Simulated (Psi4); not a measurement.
# C2H2O2 (SMILES O=CC=O): TPSSh/aug-cc-pVDZ

Aim: the vertical electron affinity of C2H2O2 at TPSSh/aug-cc-pVDZ, from 2 runs. 

The results are computed with Psi4 1.11.

1 further run of the same task is left out (set aside as unsound or not needed). Runs told in other sessions of the task aren't counted.

## (1) The structure to begin with

C2H2O2: 6 atoms, total charge 0, spin state singlet. As SMILES, `O=CC=O`. Geometry: relaxed at PBE0-D4/def2-TZVP. This is one conformer, not always the lowest.

Bond lengths: O1–C2 1.197 Å, C2–C3 1.519 Å, C3–O4 1.197 Å, C2–H5 1.108 Å, C3–H6 1.108 Å. Angles: O1–C2–C3 121.5°, C2–C3–O4 121.5°, O1–C2–H5 123.7°, C3–C2–H5 114.8°, C2–C3–H6 114.8°, O4–C3–H6 123.7°.

## (2) Energy and forces at TPSSh/aug-cc-pVDZ

calc.py

```python
import psi4

psi4.set_memory('2200 MB')
psi4.set_num_threads(1)
psi4.set_output_file('c2h2o2.out', False)

m = psi4.geometry("""
O
C 1 1.19741
C 2 1.519031 1 121.49025
O 3 1.197409 2 121.48966 1 179.82469
H 2 1.108086 1 123.70441 3 179.9751
H 3 1.108081 4 123.70476 2 179.97413
symmetry c1
no_reorient
no_com
""")

psi4.set_options({
    'basis': 'aug-cc-pVDZ',
    'puream': True,
    'e_convergence': 1e-09,
    'd_convergence': 1e-08,
    'scf_type': 'pk',
    'dft_radial_points': 99,
    'dft_spherical_points': 590,
})

E, wfn = psi4.gradient('TPSSH', return_wfn=True)
psi4.oeprop(wfn, 'LOWDIN_CHARGES', 'QUADRUPOLE', 'WIBERG_LOWDIN_INDICES', title='TPSSH')
print('gradient / Eh bohr^-1')
print(E.np.round(6))
print(f'energy = {wfn.energy():.10f} Eh')
for k, v in sorted(psi4.core.scalar_variables().items()):
    print(f'{k:45s} {v:18.10f}')
```

Launch:

```console
$ python calc.py
```

c2h2o2.out, shortened:

```text
[...]
  Running in c1 symmetry.
[...]
  Nuclear repulsion =  102.357901277079762
[...]
  Multiplicity = 1
[...]
  Nalpha       = 15
  Nbeta        = 15
[...]
    Number of basis functions: 110
[...]
   @RKS iter   1:  -227.68302509726172   -4.28587e-01   5.74571e-03 DIIS/ADIIS
[...]
   @RKS iter  10:  -227.86019573716487   -8.70557e-11   8.19657e-09 DIIS
[...]
    Orbital Energies [Eh]
    ---------------------
    Doubly Occupied:
       1A    -19.118169     2A    -19.118166     3A    -10.243125
       4A    -10.242961     5A     -1.082382     6A     -1.069070
       7A     -0.698679     8A     -0.590329     9A     -0.490171
      10A     -0.479866    11A     -0.446150    12A     -0.443942
      13A     -0.393276    14A     -0.317524    15A     -0.256912
[...]
  @RKS Final Energy:  -227.86019573716487
   => Energetics <=
    Nuclear Repulsion Energy =            102.3579012770797618
    One-Electron Energy =                -512.6609513606597375
    Two-Electron Energy =                 208.4102079122862392
    DFT Exchange-Correlation Energy =     -25.9673535658711359
    Empirical Dispersion Energy =           0.0000000000000000
    VV10 Nonlocal Energy =                  0.0000000000000000
    Total Energy =                       -227.8601957371648723
[...]
  -Total Gradient:
     Atom            X                  Y                   Z
    ------   -----------------  -----------------  -----------------
       1        0.000007525051    -0.000530862481     0.027000072638
       2        0.000004626628    -0.000630298929    -0.021759786482
       3        0.000060237068     0.000626700920     0.021760576327
       4       -0.000061437587     0.000531764015    -0.027002074468
       5       -0.000011298855    -0.003593176150    -0.001965250304
       6        0.000000172447     0.003595871627     0.001966461832
[...]
 Multipole Moments:
 ------------------------------------------------------------------------------------
     Multipole            Electronic (a.u.)      Nuclear  (a.u.)        Total (a.u.)
 ------------------------------------------------------------------------------------
 L = 1.  Multiply by 2.5417464519 to convert [e a0] to [Debye]
 Dipole X            :          0.0014198           -0.0036539           -0.0022341
 Dipole Y            :         -0.0000089           -0.0000020           -0.0000109
 Dipole Z            :         -0.0000064            0.0000113            0.0000048
 Magnitude           :                                                    0.0022341
 L = 2.  Multiply by 1.3450342976 to convert [e a0^2] to [Debye ang]
 Quadrupole XX       :        -15.7718241            0.0002436          -15.7715805
 Quadrupole XY       :          0.0434745           -0.0406438            0.0028307
[...]
```

Standard output:

```text
gradient / Eh bohr^-1
[[ 8.0000e-06 -5.3100e-04  2.7000e-02]
 [ 5.0000e-06 -6.3000e-04 -2.1760e-02]
 [ 6.0000e-05  6.2700e-04  2.1761e-02]
 [-6.1000e-05  5.3200e-04 -2.7002e-02]
 [-1.1000e-05 -3.5930e-03 -1.9650e-03]
 [ 0.0000e+00  3.5960e-03  1.9660e-03]]
energy = -227.8601957372 Eh
CURRENT ENERGY                                   -227.8601957372
CURRENT REFERENCE ENERGY                         -227.8601957372
DD SOLVATION ENERGY                                 0.0000000000
DFT FUNCTIONAL TOTAL ENERGY                      -227.8601957372
DFT TOTAL ENERGY                                 -227.8601957372
DFT VV10 ENERGY                                     0.0000000000
DFT XC ENERGY                                     -25.9673535659
GRID ELECTRONS ALPHA                               14.9999999438
GRID ELECTRONS BETA                                14.9999999438
GRID ELECTRONS TOTAL                               29.9999998877
NUCLEAR REPULSION ENERGY                          102.3579012771
ONE-ELECTRON ENERGY                              -512.6609513607
PCM POLARIZATION ENERGY                             0.0000000000
PE ENERGY                                           0.0000000000
SCF ITERATION ENERGY                             -227.8601957372
SCF ITERATIONS                                     10.0000000000
SCF TOTAL ENERGY                                 -227.8601957372
TWO-ELECTRON ENERGY                               208.4102079123
XC GRID RADIAL POINTS                              99.0000000000
XC GRID SPHERICAL POINTS                          590.0000000000
XC GRID TOTAL POINTS                           338599.0000000000
```

It took 75 s on 1 thread of Intel Xeon Platinum 8259CL at 2.50GHz (Skylake/Cascade Lake), shared host; peak memory 0.95 GiB.

## (3) The doublet anion, same level

c2h2o2.xyz

```xyz
6
C2H2O2
O      1.138970    -0.294510    -1.255700
C      0.523200     0.330160    -0.440590
C     -0.523400    -0.330110     0.440390
O     -1.136970     0.293940     1.257630
H      0.661710     1.415330    -0.264310
H     -0.663500    -1.414820     0.262570
```

run.py

```python
import psi4

psi4.set_memory(2200000000)
psi4.set_num_threads(1)
psi4.core.set_output_file('run.log', False)

with open('c2h2o2.xyz') as f:
    atoms = ''.join(f.readlines()[2:])
m = psi4.geometry('-1 2\n' + atoms + 'symmetry c1')

psi4.set_options({
    'basis': 'aug-cc-pVDZ',
    'reference': 'uks',
    'puream': True,
    'e_convergence': 1e-09,
    'd_convergence': 1e-08,
    'scf_type': 'pk',
    'dft_radial_points': 99,
    'dft_spherical_points': 590,
    'maxiter': 100,
})

e_tot, wfn = psi4.gradient('tpssh', molecule=m, return_wfn=True)
psi4.oeprop(wfn, 'MAYER_INDICES', 'MULLIKEN_CHARGES', 'QUADRUPOLE')
print('gradient / Eh bohr^-1')
print(e_tot.np.round(6))
print(f'energy = {wfn.energy():.10f} Eh')
```

Launch:

```console
$ python run.py
```

run.log, shortened:

```text
[...]
  Running in c1 symmetry.
[...]
  Nuclear repulsion =  102.357929768459769
[...]
  Multiplicity = 2
[...]
  Nalpha       = 16
  Nbeta        = 15
[...]
    Number of basis functions: 110
[...]
   @UKS iter   1:  -227.50806528478535   -2.53626e-01   7.93767e-03 ADIIS/DIIS
[...]
   @UKS iter  14:  -227.88922307046039   -2.50111e-12   9.91539e-09 DIIS
[...]
   @S^2 Observed:                7.537766815E-01
[...]
  @UKS Final Energy:  -227.88922307046039
   => Energetics <=
    Nuclear Repulsion Energy =            102.3579297684597691
    One-Electron Energy =                -520.6415051814708477
    Two-Electron Energy =                 216.6402737549096003
    DFT Exchange-Correlation Energy =     -26.2459214123589213
    Empirical Dispersion Energy =           0.0000000000000000
    VV10 Nonlocal Energy =                  0.0000000000000000
    Total Energy =                       -227.8892230704603890
  UHF NO Occupations:
  HONO-2 :   14  A 1.9996638
  HONO-1 :   15  A 1.9989569
[...]
  -Total Gradient:
     Atom            X                  Y                   Z
    ------   -----------------  -----------------  -----------------
       1       -0.063903595856     0.045613152416     0.079020699999
       2        0.077695293063    -0.001529789427    -0.080165166883
       3       -0.077548380775     0.001485699795     0.080311227590
       4        0.063774942170    -0.045576847536    -0.079148484934
       5       -0.000046260984    -0.010172383947    -0.002975150272
       6        0.000027904120     0.010180195640     0.002956778935
[...]
  Mulliken Charges: (a.u.)
   Center  Symbol    Alpha    Beta     Spin     Total
       1     O     4.41931  4.19159  0.22772 -0.61089
       2     C     2.93621  2.65004  0.28617  0.41375
       3     C     2.93621  2.65003  0.28617  0.41376
       4     O     4.41931  4.19159  0.22772 -0.61089
       5     H     0.64448  0.65837 -0.01389 -0.30286
       6     H     0.64449  0.65838 -0.01389 -0.30286
   Total alpha = 16.00000, Total beta = 15.00000, Total charge = -1.00000
  Mayer Bond Indices:
[...]
```

Standard output:

```text
gradient / Eh bohr^-1
[[-6.3904e-02  4.5613e-02  7.9021e-02]
 [ 7.7695e-02 -1.5300e-03 -8.0165e-02]
 [-7.7548e-02  1.4860e-03  8.0311e-02]
 [ 6.3775e-02 -4.5577e-02 -7.9148e-02]
 [-4.6000e-05 -1.0172e-02 -2.9750e-03]
 [ 2.8000e-05  1.0180e-02  2.9570e-03]]
energy = -227.8892230705 Eh
```

Wall time 2.4 min (1 thread of Intel Xeon Platinum 8259CL at 2.50GHz (Skylake/Cascade Lake), shared host); peak memory 0.96 GiB.

## (4) What came out

At TPSSh/aug-cc-pVDZ:

```
                                         quantity          value
                     singlet C2H2O2: total energy  -227.86020 Eh
                    singlet C2H2O2: dipole moment         0.01 D
                      singlet C2H2O2: HOMO energy       -6.99 eV
                      singlet C2H2O2: LUMO energy       -3.68 eV
                    singlet C2H2O2: HOMO–LUMO gap        3.31 eV
         singlet C2H2O2: largest force on an atom     1.389 eV/Å
                      doublet anion: total energy  -227.88922 Eh
doublet anion: HOMO energy (highest over α and β)        2.00 eV
 doublet anion: LUMO energy (lowest over α and β)        3.45 eV
                              doublet anion: ⟨S²⟩          0.754
          doublet anion: largest force on an atom     5.741 eV/Å
vertical electron affinity (to the doublet anion)       0.790 eV
```

At fixed nuclei the extra electron is bound by 0.79 eV (76.2 kJ/mol). The largest force (singlet C2H2O2) is 1.39 eV/Å: the shape isn't a stationary point for this species at this level. The HOMO (doublet anion) lies at positive energy, 2.00 eV, from the functional's self-interaction, a short basis or an electron that isn't bound; only total energies against the neutral tell.
